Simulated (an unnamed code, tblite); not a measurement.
Isomers of C4H5⁺ (singlet), found by a short tight-binding search and relaxed with PBE-D4/def2-SVP in the unnamed code.

The xTB rows come from tblite. B3LYP takes the VWN-RPA correlation. Correlated methods freeze 4 core orbitals.

Other spin states weren't relaxed.

A:

```xyz
9

C     1.1945   -0.5949   -0.6399
C     0.0781   -0.0820    0.0073
C    -1.0653    0.8196    0.0330
C     0.8689   -1.0528    0.6064
H    -1.7335    0.6307    0.8922
H     1.8636   -0.6263   -1.5135
H     1.0882   -1.7177    1.4557
H    -0.6782    1.8633    0.0882
H    -1.6164    0.7601   -0.9295
```

B:

```csv
atom,x (Å),y (Å),z (Å)
C1,-0.5854,-0.5148,0.4278
C2,0.3200,0.4910,-0.6688
C3,0.8539,-0.0998,0.6136
C4,-1.0364,0.5566,-0.3452
H5,-1.0126,-1.5356,0.4907
H6,-1.9725,0.8793,-0.8222
H7,0.7777,0.4532,-1.6775
H8,1.6459,-0.8696,0.5614
H9,1.0094,0.6398,1.4202
```

Task: Estimate their order by electronic energy at CCSD(T)/def2-TZVPP, counted from the lowest.

Result: A (0.00) < B (0.37), in eV.

Task: Do the other levels pick the same lowest one?

Result: All that were run do. Energies above each level's lowest (eV):

```
               level     A     B
            GFN1-xTB  0.00  0.18
            GFN2-xTB  0.00  0.20
       HF/def2-TZVPP  0.00  0.75
    PBE-D4/def2-TZVP  0.00  0.40
 r2SCAN-D4/def2-TZVP  0.00  0.48
  B3LYP-D4/def2-TZVP  0.00  0.55
   PBE0-D4/def2-TZVP  0.00  0.44
r2SCAN0-D4/def2-TZVP  0.00  0.49
      MP2/def2-TZVPP  0.00  0.37
     CCSD/def2-TZVPP  0.00  0.43
  CCSD(T)/def2-TZVPP  0.00  0.37
```
Point groups (tolerance 0.1 Å): A not assigned, B Cs. Lower isomers may exist.

Run times (inputs of 9 atoms) on Arm Neoverse V2: CCSD(T)/def2-TZVPP single point in the unnamed code (2 runs), 20 to 21 s each on 4 threads. The hosts were shared, and the unnamed code was a development build.
